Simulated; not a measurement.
Input file:

```yaml
crystal:
  periodic: [false, false, false]
  atoms:
    - {symbol: Al, position_ang: [0.000000, 0.185351, 2.534509]}
    - {symbol: Al, position_ang: [0.000000, -0.038674, -2.739268]}
    - {symbol: H, position_ang: [0.000000, -1.379157, 5.371461]}
    - {symbol: H, position_ang: [0.000000, -2.547251, 0.109741]}
basis:
  gaussian: {orbitals: 6-31G}
magnetization: {spin_polarized: true, initial_magnetization: 0}
correlation: {method: ccsdt_q, electrons: outside_noble_gas}
```

```sh
$ dft run in.yaml --threads 1 --pin off --events-out ev --progress --plain --max-ram 2393MiB
```

The program prints:

```
588 factors; integrals over basis functions are off by at most 2.6e-7 eV
mean field evaluation 1: about -13184.2304 eV, gradient 1.1e1 eV
mean field evaluation 2: about -13184.2311 eV, gradient 1.1e1 eV
mean field evaluation 4: about -13187.1049 eV, gradient 1.6e0 eV
mean field evaluation 8: about -13187.2128 eV, gradient 4.7e-3 eV
mean field evaluation 16: about -13187.4569 eV, gradient 1.6e0 eV
mean field evaluation 32: about -13189.7085 eV, gradient 1.9e-6 eV
mean field evaluation 64: about -13189.5869 eV, gradient 2.6e-6 eV
mean field evaluation 96: about -13189.7085 eV, gradient 2.4e-6 eV
mean field evaluation 128: about -13189.7006 eV, gradient 1.2e-1 eV
mean field evaluation 160: about -13189.7084 eV, gradient 4.6e-2 eV
...
cycle 290  -2.07668618 eV  change    3.4e-5 eV  update   1.7e-4
cycle 291  -2.07665446 eV  change    3.2e-5 eV  update   6.9e-4
cycle 292  -2.07652425 eV  change    1.3e-4 eV  update   9.5e-4
cycle 293  -2.07645822 eV  change    6.6e-5 eV  update   2.1e-3
cycle 294  -2.07642988 eV  change    2.8e-5 eV  update   9.8e-4
cycle 295  -2.07642064 eV  change    9.2e-6 eV  update   1.3e-4
cycle 296  -2.07641595 eV  change    4.7e-6 eV  update   3.1e-4
cycle 297  -2.07641799 eV  change   -2.0e-6 eV  update   1.5e-3
cycle 298  -2.07642525 eV  change   -7.3e-6 eV  update   8.2e-4
cycle 299  -2.07644457 eV  change   -1.9e-5 eV  update   1.0e-3
Error: not converged in 300 cycles: update norm 3.658e-5, energy change -8.169e-6 eV, smallest ratio of the change in the update to the step in singles and doubles: 1.3e-3
```

The run gave no result to rely on (not converged).

Ran on 1 thread of Arm Neoverse V1, shared host: 82 s wall, 0.16 GiB peak host memory.
